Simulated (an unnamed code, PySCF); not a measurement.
Pair of molecules: C2H4 (SMILES C=C) (first 6 atoms) with CH2O (SMILES C=O); geometry from B3LYP-D3(BJ)/def2-TZVP.
(charge 0, multiplicity 1):
```json
[
 {"atom": "C", "x (Å)": "-0.6414", "y (Å)": "-0.4697", "z (Å)": "0.3149"},
 {"atom": "C", "x (Å)": "0.2091", "y (Å)": "0.5451", "z (Å)": "0.2464"},
 {"atom": "H", "x (Å)": "-0.3536", "y (Å)": "-1.4234", "z (Å)": "0.7403"},
 {"atom": "H", "x (Å)": "-1.6558", "y (Å)": "-0.3890", "z (Å)": "-0.0569"},
 {"atom": "H", "x (Å)": "-0.0744", "y (Å)": "1.4980", "z (Å)": "-0.1843"},
 {"atom": "H", "x (Å)": "1.2247", "y (Å)": "0.4600", "z (Å)": "0.6134"},
 {"atom": "C", "x (Å)": "-0.1320", "y (Å)": "0.1889", "z (Å)": "3.4834"},
 {"atom": "O", "x (Å)": "0.7603", "y (Å)": "-0.5253", "z (Å)": "3.8481"},
 {"atom": "H", "x (Å)": "0.0251", "y (Å)": "1.2604", "z (Å)": "3.2561"},
 {"atom": "H", "x (Å)": "-1.1677", "y (Å)": "-0.1790", "z (Å)": "3.3555"}
]
```

Basis-set superposition error: the interaction energy with monomers in their own basis, and in the dimer's basis (counterpoise).

Run with the unnamed code (Gaussian orbitals); PySCF for 6-31G* rows. Each number belongs to the level named beside it.

| level | uncorrected (kcal/mol) | counterpoise (kcal/mol) | difference |
|---|---|---|---|
| SVWN5/def2-TZVPPD | -3.37 | -3.27 | 0.10 |
| PBE/def2-TZVPPD | -1.20 | -1.12 | 0.08 |
| revPBE/def2-TZVPPD | 0.15 | 0.25 | 0.10 |
| r2SCAN/def2-TZVPPD | -1.88 | -1.81 | 0.07 |
| BHLYP/def2-TZVPPD | -0.70 | -0.63 | 0.06 |
| B2PLYP/def2-TZVPPD | -0.98 | -0.80 | 0.19 |
| MP2/6-31G* | -1.72 | -0.52 | 1.20 |
| MP2/aug-cc-pVDZ | -2.47 | -1.49 | 0.97 |
| SCS-MP2/aug-cc-pVDZ | -1.98 | -0.97 | 1.01 |
| CCSD(T)/aug-cc-pVDZ | -2.32 | -1.29 | 1.03 |

The error is largest for MP2/6-31G* (1.20 kcal/mol) and smallest for BHLYP/def2-TZVPPD (0.06 kcal/mol).

The unnamed code is a quantum-chemistry and plane-wave program.
